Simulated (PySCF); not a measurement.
**[AlH4]− (SMILES [H][Al-]([H])([H])[H]): FCI/STO-3G**

What is the vertical singlet–triplet gap of [AlH4]− at FCI/STO-3G? The job is set up through a Python script.

The results are computed with PySCF 2.14.0.

12 further runs of the same task are left out: 1 that didn't finish, 11 set aside as unsound or not needed.

## Step 1: The system as given

[AlH4]−: 5 atoms, total charge -1, spin state singlet. As SMILES, `[H][Al-]([H])([H])[H]`. Geometry: a GFN2-xTB relaxation, a rough one for these elements and not checked as a minimum.

Bond lengths: Al1–H2 1.627 Å, Al1–H3 1.628 Å, Al1–H4 1.628 Å, Al1–H5 1.628 Å. Angles: H2–Al1–H3 109.3°, H2–Al1–H4 109.4°, H2–Al1–H5 109.6°, H3–Al1–H4 109.3°, H3–Al1–H5 109.5°, H4–Al1–H5 109.6°.

## Step 2: The energy at FCI/STO-3G

Input file job.py:

```python
from pyscf import gto, mcscf
from pyscf import fci

mol = gto.M(
    atom=[
    ('Al', (-0.001450, -0.001080, -0.000010)),
    ('H', (0.012860, -0.019320, 1.627070)),
    ('H', (1.530040, 0.013000, -0.552880)),
    ('H', (-0.773910, 1.334120, -0.520140)),
    ('H', (-0.767540, -1.326720, -0.554050)),
],
    charge=-1,
    basis='sto-3g',
    verbose=3,
    max_memory=1860,
)

hf = mol.RHF()
hf.conv_tol = 1e-10
hf.kernel()
if not hf.converged:
    hf = hf.newton().run(hf.mo_coeff, hf.mo_occ)

cas = mcscf.CASCI(hf, hf.mo_coeff.shape[-1] - 5, (mol.nelec[0] - 5, mol.nelec[1] - 5))  # full CI above the frozen core
cas.fcisolver = fci.direct_spin0.FCI(mol)  # even spin states alone
cas.kernel()
print('<S^2> = %.4f' % cas.fcisolver.spin_square(cas.ci, cas.ncas, cas.nelecas)[0])
etot = cas.e_tot
print('E(%s) = %.9f' % ('FCI', etot))
```

Command:

```console
$ OMP_NUM_THREADS=1 python job.py
```

Output:

```text
converged SCF energy = -241.147083913202
CASCI E = -241.207346613823  E(CI) = -9.04609112681723  S^2 = 0.0000000
<S^2> = 0.0000
E(FCI) = -241.207346614
```

Run time: 0.62 s. Hardware: 1 thread of Arm Neoverse V2, shared host; peak memory 0.12 GiB.

## Step 3: The triplet

Input file input.py:

```python
from pyscf import gto, scf, mcscf

molecule = gto.Mole()
molecule.atom = '''
Al    -0.001450    -0.001080    -0.000010
H      0.012860    -0.019320     1.627070
H      1.530040     0.013000    -0.552880
H     -0.773910     1.334120    -0.520140
H     -0.767540    -1.326720    -0.554050
'''
molecule.max_memory = 1860
molecule.verbose = 3
molecule.spin = 2
molecule.charge = -1
molecule.basis = 'sto-3g'
molecule.build()

hf = scf.ROHF(molecule)
hf.conv_tol = 1e-10
hf.kernel()
if not hf.converged:
    hf = hf.newton().run(hf.mo_coeff, hf.mo_occ)

cas = mcscf.CASCI(hf, hf.mo_coeff.shape[-1] - 5, (molecule.nelec[0] - 5, molecule.nelec[1] - 5))  # full CI above the frozen core
cas.fix_spin_(ss=2.0)
cas.kernel()
e_tot = cas.e_tot
print('Final energy', e_tot)
```

Command:

```console
$ OMP_NUM_THREADS=1 python input.py
```

Output:

```text
converged SCF energy = -240.677091515816
CASCI E = -240.764207704625  E(CI) = -8.60713136512638  S^2 = 2.0000000
Final energy -240.7642077046251
```

It took 0.72 s on 1 thread of Arm Neoverse V2, shared host; peak memory 0.12 GiB.

## Step 4: Results

At FCI/STO-3G, 5 core orbitals frozen:

```
                                                      quantity          value
                                         singlet: total energy  -241.20735 Eh
                  singlet: HOMO energy (Hartree–Fock orbitals)       -1.38 eV
                  singlet: LUMO energy (Hartree–Fock orbitals)       22.03 eV
singlet: HOMO–LUMO gap (to an unbound level, set by the basis)       23.41 eV
          singlet: correlation energy (5 core orbitals frozen)      -60.3 mEh
                                         triplet: total energy  -240.76421 Eh
          triplet: correlation energy (5 core orbitals frozen)      -87.1 mEh
              vertical energy of the triplet above the singlet      12.058 eV
```

At this shape the triplet lies 12.06 eV (278 kcal/mol) above the singlet. For an anion a state so high probably lies above electron detachment. In a minimal basis such a difference can be off by several eV, whatever the method. Mulliken charges (singlet) of the mean-field density run from -0.42 on H3 to +0.68 on Al1. Mulliken charges (triplet) of the mean-field density run from -0.47 on H5 to +0.38 on Al1; they depend strongly on the basis. The HOMO (triplet) lies at positive energy, 18.19 eV: the electron is unbound at this level or held by a compact basis; values depend on the basis.
